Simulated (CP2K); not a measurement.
# A workflow on C3H6F2 (1,3-difluoropropane)

Wanted: a geometry optimisation (singlet C3H6F2, IPEA1-xTB), then energy and gradient (doublet [C3H6F2]+, IPEA1-xTB), then a geometry optimisation (doublet [C3H6F2]+, IPEA1-xTB), then energy and gradient (singlet C3H6F2, IPEA1-xTB) of C3H6F2. 

Program for the calculation: CP2K 2026.2.

3 further runs of the same task are left out: 1 that didn't finish, 2 set aside as unsound or not needed.

## 1. Starting point

C3H6F2 has 11 atoms, charge 0, and is taken as a singlet. As SMILES, `FCCCF`. The shape is that of a PBE0-D4/def2-TZVP optimisation. This is one conformer, not always the lowest. The run starts from this shape.

Bond lengths: F1–C2 1.383 Å, C2–C3 1.509 Å, C3–C4 1.507 Å, C4–F5 1.386 Å, C2–H6 1.096 Å, C2–H7 1.093 Å, C3–H8 1.093 Å, C3–H9 1.095 Å, C4–H10 1.095 Å, C4–H11 1.093 Å. Some angles: F1–C2–C3 109.8°, C2–C3–C4 112.4°, C3–C4–F5 110.3°, F1–C2–H6 107.7°, F1–C2–H7 107.9°, C3–C2–H6 111.1°, C3–C2–H7 111.3°, C2–C3–H8 109.6°, C2–C3–H9 109.3°, C4–C3–H8 109.6°.

## 2. A geometry optimisation at IPEA1-xTB (run 1)

File run.inp:

```
&FORCE_EVAL
  METHOD QS
  &DFT
    CHARGE 0
    MULTIPLICITY 1
    &QS
      METHOD XTB
      EPS_DEFAULT 1.0E-10
      &XTB
        GFN_TYPE TBLITE
        &TBLITE
          METHOD IPEA1
        &END
        CHECK_ATOMIC_CHARGES F
      &END
    &END
    &POISSON
      PERIODIC NONE
      POISSON_SOLVER ANALYTIC
    &END
    &SCF
      SCF_GUESS ATOMIC
      EPS_SCF 1.0E-07
      MAX_SCF 150
      ADDED_MOS 8
      &DIAGONALIZATION
        ALGORITHM STANDARD
      &END
      &MIXING
        METHOD DIRECT_P_MIXING
        ALPHA 0.4
      &END
    &END
    &PRINT
      &MOMENTS
        PERIODIC F
        REFERENCE COM
        MAX_MOMENT 1
      &END
      &MULLIKEN OFF
      &END
      &HIRSHFELD OFF
      &END
    &END
  &END
  &SUBSYS
    &CELL
      ABC [angstrom] 13.9 13.6 12.9
      PERIODIC NONE
    &END
    &COORD
      F     -1.964400     1.432700    -0.107100
      C     -0.715300     1.000700     0.300600
      C     -0.375000    -0.298800    -0.387800
      C      0.967500    -0.838200     0.034700
      F      1.975600     0.040200    -0.331200
      H     -0.744500     0.875300     1.388600
      H      0.008000     1.781800     0.054100
      H     -0.388200    -0.154300    -1.471600
      H     -1.138100    -1.046200    -0.147100
      H      1.026200    -0.968100     1.120800
      H      1.173400    -1.798000    -0.445900
    &END
    &TOPOLOGY
      &CENTER_COORDINATES
      &END
    &END
  &END
&END

&MOTION
  &GEO_OPT
    OPTIMIZER BFGS
    MAX_ITER 100
    MAX_FORCE 4.5E-04
    RMS_FORCE 3.0E-04
  &END
  &PRINT
    &TRAJECTORY
      &EACH
        GEO_OPT 1
      &END
    &END
    &FORCES ON
      &EACH
        GEO_OPT 1
      &END
    &END
    &RESTART OFF
    &END
    &RESTART_HISTORY OFF
    &END
  &END
&END

&GLOBAL
  PROJECT run
  RUN_TYPE GEO_OPT
  PRINT_LEVEL LOW
&END
```

The run is started by

```sh
OMP_NUM_THREADS=1 cp2k.psmp -i run.inp > run.out 2>&1
```

Output:

```text
CP2K| version string:                                       CP2K version 2026.2
 CP2K| Input file name                                                   run.inp

 GLOBAL| Basis set file name                                           BASIS_SET
 GLOBAL| Potential file name                                           POTENTIAL
 GLOBAL| Coordinate file name                                      __STD_INPUT__
 GLOBAL| Method name                                                        CP2K
 GLOBAL| Project name                                                        run
 GLOBAL| Run type                                                        GEO_OPT
 GLOBAL| FFT library                                                       FFTW3
 GLOBAL| Diagonalization library                                       ScaLAPACK
 GLOBAL| Global print level                                                  LOW
 GLOBAL| Total number of message passing processes                             1
 GLOBAL| Number of threads for this process                                    1
 GLOBAL| CPU model name                                                  UNKNOWN

 GENERATE|  Preliminary Number of Bonds generated:                             0
 GENERATE|  Achieved consistency in connectivity generation.

                  #####   #####        #     #   #     #       #
                 #     # #     #      #    ##### #     #   # #####  ####
                 #     # #           #       #   ###   #       #   #    #
                 #     #  #####     #        #   #  #  #   #   #   ######
                 #   # #       #   #         #   #   # #   #   #   #
                 #    #  #     #  #          #   #  #  # # #   #    #   #
                  #### #  #####  #           #   ###   ##  #   #     ###

                                   IPEA1-xTB
                                 Version 0.0

 TOTAL NUMBERS AND MAXIMUM NUMBERS

  Total number of            - Atomic kinds:                                   3
                             - Atoms:                                         11
                             - Shell sets:                                    27
                             - Shells:                                        27
                             - Primitive Cartesian functions:                171
                             - Cartesian basis functions:                     37
                             - Spherical basis functions:                     37

  Maximum angular momentum of the orbital basis functions:                     1

 SCF PARAMETERS         Density guess:                                    ATOMIC
                        --------------------------------------------------------
                        max_scf:                                             150
                        max_scf_history:                                       0
                        max_diis:                                              4
                        --------------------------------------------------------
                        eps_scf:                                        1.00E-07
                        eps_scf_history:                                0.00E+00
                        eps_diis:                                       1.00E-01
                        eps_eigval:                                     1.00E-05
                        --------------------------------------------------------
                        level_shift [a.u.]:                             0.000000
                        added MOs                                        21    0
                        --------------------------------------------------------
                        Mixing method:                           DIRECT_P_MIXING
                        --------------------------------------------------------
                        Smear method:                                FERMI_DIRAC
                        Electronic temperature [K]:                        300.0
                        Electronic temperature [a.u.]:                  9.50E-04
                        Accuracy threshold:                             1.00E-06
                        --------------------------------------------------------
                        No outer SCF

 BFGS| Use rational function optimization for step estimation:                NO
 BFGS| Use model Hessian for initial guess:                                  YES
 BFGS| Restart Hessian:                                                       NO
 BFGS| Trust radius:                                                       0.472

 *******************************************************************************
 ***                     STARTING GEOMETRY OPTIMIZATION                      ***
 ***                                   BFGS                                  ***
 *******************************************************************************

 Extrapolation method: initial_guess

 Number of electrons:                                                         32
 Number of occupied orbitals:                                                 16
 Number of molecular orbitals:                                                37

 Number of orbital functions:                                                 37
 Number of independent orbital functions:                                     37

 SCF WAVEFUNCTION OPTIMIZATION

[... 15 lines left out ...]
  *** SCF run converged in    12 steps ***
[... 17 lines left out ...]
 TB_DIPOLE| Derivative [a.u.]       0.00000000       0.00000000       0.00000000
[... 54 lines left out ...]
 TB_DIPOLE| Ref. Point [Bohr]      13.09052672      13.44635418      12.07242462
[... 64 lines left out ...]
  *** SCF run converged in    10 steps ***
[... 17 lines left out ...]
 TB_DIPOLE| Derivative [a.u.]       0.00000000       0.00000000       0.00000000
[... 65 lines left out ...]
  Electrostatic energy:                                         0.02735690530630
[... 31 lines left out ...]
 OPT| Maximum step size is converged                                          NO
[... 50 lines left out ...]
  Electronic entropic energy:                                  -0.00000000000000
[... 34 lines left out ...]
 OPT| Convergence limit for maximum gradient                        0.0004500000
[... 47 lines left out ...]
  Total energy (extrapolated to T->0):                        -21.46852123793265
[... 35 lines left out ...]
 OPT| RMS gradient is converged                                               NO
[... 46 lines left out ...]
 TB_DIPOLE| Moment [a.u.]           0.15694089      -0.74671552       0.30805890
[... 63 lines left out ...]
  Core Hamiltonian energy:                                    -21.68908316888159
[... 22 lines left out ...]
 OPT| Total energy [hartree]                                      -21.4685893009
[... 58 lines left out ...]
  Self-consistent dispersion energy:                            0.00000000000000
[... 33 lines left out ...]
 OPT| Convergence limit for RMS step size                           0.0015000000
[... 48 lines left out ...]
  Fermi energy:                                                -0.25420814107183
[... 34 lines left out ...]
 OPT| Maximum gradient is converged                                           NO
[... 47 lines left out ...]
 TB_DIPOLE| Dipole type                                             non-periodic
[... 52 lines left out ...]
  Step     Update method      Time    Convergence         Total energy    Change
[... 28 lines left out ...]
 TB_DIPOLE| Moment [Debye]          0.42341730      -1.94007860       0.63578880
[... 64 lines left out ...]
  Repulsive potential energy:                                   0.19599340040002
[... 31 lines left out ...]
 OPT| Convergence limit for maximum step size                       0.0030000000
[... 49 lines left out ...]
  Non-self consistent dispersion energy:                       -0.00273146410388
[... 33 lines left out ...]
 OPT| RMS step size is converged                                              NO
[... 49 lines left out ...]
  Total energy:                                               -21.46874225846363
[... 35 lines left out ...]
 OPT| Convergence limit for RMS gradient                            0.0003000000
[... 45 lines left out ...]
 TB_DIPOLE| Ref. Point [Bohr]      13.06808684      13.46870952      12.15270734
[... 62 lines left out ...]
  *** SCF run converged in     8 steps ***
[... 17 lines left out ...]
 TB_DIPOLE| Derivative [a.u.]       0.00000000       0.00000000       0.00000000
[... 63 lines left out ...]
  Electrostatic energy:                                         0.02724036916252
[... 31 lines left out ...]
 OPT| Maximum step size is converged                                          NO
[... 49 lines left out ...]
  Electronic entropic energy:                                  -0.00000000000000
[... 34 lines left out ...]
 OPT| Convergence limit for maximum gradient                        0.0004500000
[... 45 lines left out ...]
  Total energy (extrapolated to T->0):                        -21.46875495853435
[... 35 lines left out ...]
 OPT| RMS gradient is converged                                              YES
[... 45 lines left out ...]
 TB_DIPOLE| Moment [a.u.]           0.17848506      -0.74857008       0.20569763
[... 63 lines left out ...]
  Core Hamiltonian energy:                                    -21.68939620638958
[... 22 lines left out ...]
 OPT| Total energy [hartree]                                      -21.4687611769
[... 56 lines left out ...]
  Self-consistent dispersion energy:                            0.00000000000000
[... 33 lines left out ...]
 OPT| Convergence limit for RMS step size                           0.0015000000
[... 46 lines left out ...]
  Fermi energy:                                                -0.25439769773163

  Total energy:                                               -21.46876175452412
  Total energy (extrapolated to T->0):                        -21.46876175452412

 TB_DIPOLE| Dipole type                                             non-periodic
 TB_DIPOLE| Ref. Point [Bohr]      13.06438554      13.45831247      12.16938370
 TB_DIPOLE| Moment [a.u.]           0.17959321      -0.74537189       0.20048806
 TB_DIPOLE| Moment [Debye]          0.45648038      -1.89454619       0.50958978
 TB_DIPOLE| Derivative [a.u.]       0.00000000       0.00000000       0.00000000

 ENERGY| Total FORCE_EVAL ( QS ) energy [hartree]            -21.468761754524120

 OPT| **************************************************************************
 OPT| Step number                                                             23
 OPT| Optimization method                                                   BFGS
 OPT| Total energy [hartree]                                      -21.4687617545
 OPT| Effective energy change [hartree]                            -0.0000000727
 OPT| Predicted energy change [hartree]                            -0.0000000601
 OPT| Scaling factor                                                0.0000000000
 OPT| Step size                                                     0.0012594451
 OPT| Trust radius                                                  0.4724315332
 OPT| Decrease in energy                                                     YES
 OPT| Used time [s]                                                        0.026
 OPT|
 OPT| Maximum step size                                             0.0012594451
 OPT| Convergence limit for maximum step size                       0.0030000000
 OPT| Maximum step size is converged                                         YES
 OPT|
 OPT| RMS step size                                                 0.0005225304
 OPT| Convergence limit for RMS step size                           0.0015000000
 OPT| RMS step size is converged                                             YES
 OPT|
 OPT| Maximum gradient                                              0.0000306804
 OPT| Convergence limit for maximum gradient                        0.0004500000
 OPT| Maximum gradient is converged                                          YES
 OPT|
 OPT| RMS gradient                                                  0.0000125525
 OPT| Convergence limit for RMS gradient                            0.0003000000
 OPT| RMS gradient is converged                                              YES
 OPT| **************************************************************************
 OPT| Estimated peak process memory after this step [MiB]                    144

 *******************************************************************************
 ***                    GEOMETRY OPTIMIZATION COMPLETED                      ***
 *******************************************************************************

 write_final_structure: Optimization converged, writing XYZ file gladly:
  run-FINAL-1_23.xyz

 write_final_structure: Optimization converged, writing CIF file gladly:
  run-FINAL-1_23.cif

 write_final_structure: Done!

                    Reevaluating energy at the minimum

 Extrapolation method: ASPC

 Number of electrons:                                                         32
 Number of occupied orbitals:                                                 16
 Number of molecular orbitals:                                                37

 Number of orbital functions:                                                 37
 Number of independent orbital functions:                                     37

 SCF WAVEFUNCTION OPTIMIZATION

  Step     Update method      Time    Convergence         Total energy    Change
  ------------------------------------------------------------------------------
     1 TBLite/Diag 0.40E+00    0.0     0.00000004       -21.4687617545 -2.15E+01

  *** SCF run converged in     1 steps ***

  Core Hamiltonian energy:                                    -21.68942805694067
  Repulsive potential energy:                                   0.19619339340599
  Electrostatic energy:                                         0.02720453723241
  Self-consistent dispersion energy:                            0.00000000000000
  Non-self consistent dispersion energy:                       -0.00273162822184
  Correction for halogen bonding:                               0.00000000000000
  Electronic entropic energy:                                  -0.00000000000000
  Fermi energy:                                                -0.25439770173250

  Total energy:                                               -21.46876175452411
  Total energy (extrapolated to T->0):                        -21.46876175452411

 TB_DIPOLE| Dipole type                                             non-periodic
 TB_DIPOLE| Ref. Point [Bohr]      13.06438554      13.45831247      12.16938370
 TB_DIPOLE| Moment [a.u.]           0.17959318      -0.74537185       0.20048812
 TB_DIPOLE| Moment [Debye]          0.45648029      -1.89454610       0.50958993
 TB_DIPOLE| Derivative [a.u.]       0.00000000       0.00000000       0.00000000

 ENERGY| Total FORCE_EVAL ( QS ) energy [hartree]            -21.468761754524113

 MEMORY| Estimated peak process memory [MiB]                                 144

 -------------------------------------------------------------------------------
 -                                                                             -
 -                                T I M I N G                                  -
 -                                                                             -
 -------------------------------------------------------------------------------
 SUBROUTINE                       CALLS  ASD         SELF TIME        TOTAL TIME
                                MAXIMUM       AVERAGE  MAXIMUM  AVERAGE  MAXIMUM
 CP2K                                 1  1.0    0.003    0.003    0.705    0.705
 cp_geo_opt                           1  2.0    0.000    0.000    0.697    0.697
 geoopt_bfgs                          1  3.0    0.006    0.006    0.697    0.697
 cp_eval_at                          25  4.0    0.004    0.004    0.673    0.673
 qs_forces                           24  5.0    0.002    0.002    0.661    0.661
 qs_energies                         25  6.0    0.001    0.001    0.523    0.523
 scf_env_do_scf                      25  7.0    0.001    0.001    0.361    0.361
 scf_env_do_scf_inner_loop          209  8.0    0.020    0.020    0.359    0.359
 qs_scf_new_mos                     209  9.0    0.002    0.002    0.289    0.289
 cp_dbcsr_plus_fm_fm_t              258 10.8    0.003    0.003    0.178    0.178
 dbcsr_multiply_generic             368 12.0    0.010    0.010    0.168    0.168
 calculate_dm_sparse                234 10.0    0.001    0.001    0.163    0.163
 build_tblite_matrices               49  7.0    0.070    0.070    0.115    0.115
 init_scf_run                        25  7.0    0.000    0.000    0.102    0.102
 scf_env_initial_rho_setup           25  8.0    0.000    0.000    0.097    0.097
 -------------------------------------------------------------------------------

 -------------------------------------------------------------------------------
```

Run time: 0.95 s. Hardware: 1 thread of Arm Neoverse V1, shared host.

The path in brief:

| step | energy from the first frame kept (eV) | largest force (eV/Å) |
| --- | --- | --- |
| 1 | 0.0000 | 0.4029 |
| 2 | -0.0110 | 0.1287 |
| 3 | -0.0120 | 0.0681 |
| 4 | -0.0127 | 0.0480 |
| 5 | -0.0134 | 0.0447 |
| 6 | -0.0141 | 0.0433 |
| 7 | -0.0152 | 0.0506 |
| 8 | -0.0158 | 0.0507 |
| 9 | -0.0165 | 0.0450 |
| 10 | -0.0173 | 0.0526 |
| 11 | -0.0179 | 0.0422 |
| 12 | -0.0185 | 0.0320 |
| 13 | -0.0191 | 0.0367 |
| 14 | -0.0194 | 0.0264 |
| 15 | -0.0195 | 0.0138 |
| 16 | -0.0195 | 0.0083 |
| 17 | -0.0195 | 0.0132 |
| 18 | -0.0196 | 0.0232 |
| 19 | -0.0197 | 0.0286 |
| 20 | -0.0198 | 0.0277 |
| 21 | -0.0199 | 0.0136 |
| 22 | -0.0199 | 0.0047 |
| 23 | -0.0199 | 0.0017 |
| 24 | -0.0199 | 0.0017 |

After the run. Bond lengths: F1–C2 1.382 Å, C2–C3 1.524 Å, C3–C4 1.519 Å, C4–F5 1.386 Å, C2–H6 1.092 Å, C2–H7 1.090 Å, C3–H8 1.092 Å, C3–H9 1.093 Å, C4–H10 1.093 Å, C4–H11 1.092 Å. Some angles: F1–C2–C3 109.0°, C2–C3–C4 110.6°, C3–C4–F5 109.1°, F1–C2–H6 107.1°, F1–C2–H7 107.1°, C3–C2–H6 111.9°, C3–C2–H7 112.0°, C2–C3–H8 109.6°, C2–C3–H9 109.7°, C4–C3–H8 110.0°.

[end of part 1 of 4]
